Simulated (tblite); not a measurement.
Species: C4H10S2 (charge +1 and doublet state).
Z-matrix (Å and degrees, GFN2-xTB geometry), rows numbered from 1:
```
C 
C   1  1.5206
C   2  1.5237  1  112.12
S   3  1.8189  2  112.92  1   -62.10
S   4  2.0191  3  101.11  2   -65.51
C   5  1.8018  4  101.30  3   179.29
H   1  1.0873  2  110.91  3   -59.31
H   1  1.0894  2  111.27  3    61.30
H   1  1.0858  2  109.98  3  -178.49
H   2  1.0929  1  110.51  3  -122.72
H   2  1.0917  1  109.48  3   118.99
H   3  1.0898  2  111.81  1   176.28
H   3  1.0909  2  110.87  1    53.97
H   6  1.0870  5  110.12  4   -65.61
H   6  1.0873  5  106.30  4   175.64
H   6  1.0866  5  110.30  4    56.57
```

Computed with GFN2-xTB (tblite): harmonic, unscaled wavenumbers at the GFN2-xTB geometry, gas phase. Errors from tens to a few hundred cm⁻¹ against measured bands are possible. One conformer, not necessarily the lowest. Open shells enter through the occupations alone, without spin polarisation, and single modes of such species can be off by tens of per cent.

Harmonic wavenumbers (cm⁻¹): 44.9, 55.7, 85.4, 111.4, 143.3, 193.7, 229.2, 317.8, 419.6, 542.7, 649.4, 725.6, 798.5, 854.3, 918.7, 924.4, 942.4, 1033.0, 1050.8, 1103.3, 1163.5, 1210.2, 1235.3, 1314.5, 1318.3, 1392.0, 1398.3, 1402.1, 1418.8, 1462.8, 1469.6, 1488.5, 2973.2, 2994.3, 2998.7, 3001.0, 3018.5, 3035.7, 3043.3, 3048.9, 3051.6, 3069.6.

A = 4486, B = 1216, C = 1161 MHz; mass 122.022 u (most abundant isotopes); point group C1, symmetry number 1; spin multiplicity 2.

Task: What is the zero-point energy?

Result: ½Σν̃ = 28826 cm⁻¹ = 344.84 kJ/mol.

Task: Entropy at 400 K, 1 bar (ideal gas, RRHO, classical rotation)?

Result: Translation 174.88, rotation 122.15, vibration 152.33, spin (R ln 2) 5.76: S = 455.1 J/(mol K).

Task: And Cp and H(400 K) − H(0)?

Result: Cp = 167.20 J/(mol K), of which vibrations give 133.94 (their classical limit is 42 R = 349.2); H(400 K) − H(0) = 42.42 kJ/mol without the zero-point energy, 29.11 from vibrations.

Task: Which modes carry the vibrational entropy at 400 K?

Result: 44.9 cm⁻¹: 23.48; 55.7 cm⁻¹: 21.70; 85.4 cm⁻¹: 18.16; 111.4 cm⁻¹: 15.97; 143.3 cm⁻¹: 13.92; 193.7 cm⁻¹: 11.49 J/(mol K); the other 36 give 47.62 together.

Task: How do the functions run with temperature in this model?

Result: 
```tsv
T (K)	S (J/(mol K))	Cp (J/(mol K))	H − H(0) (kJ/mol)	G − H(0) (kJ/mol)	ln q(vib)
100	299.2	80.2	5.78	-24.14	2.16
200	363.0	106.5	15.14	-57.47	4.91
300	411.7	136.1	27.23	-96.27	7.33
500	495.5	194.9	60.56	-187.19	11.72
800	601.2	254.8	128.75	-352.24	17.76
1000	661.1	281.8	182.54	-478.60	21.48
```

q(vib) and H(0) count from the zero-point level.

Task: Blend soft modes into free rotors: weight 1/[1 + (100 cm⁻¹/ν̃)⁴] for the oscillator and the rest for a rotor with moment μB/(μ + B), μ = h/(8π²ν), B = 10⁻⁴⁴ kg m². What vibrational entropy results?

Result: 135.44 J/(mol K) in place of 152.33, which changes −T·S at 400 K by +6.76 kJ/mol.

Hindered rotation and anharmonicity are outside this model. Other conformers, if any are populated, would add a mixing term that is left out. The structure is chiral; the term R ln 2 for an equal mix with its mirror image is left out.

The run took 0.39 s of wall time on Intel Xeon 6975P-C, one thread, shared host with 192 logical CPUs at a one-minute load of 75. This covers the Hessian and the dipole derivatives.
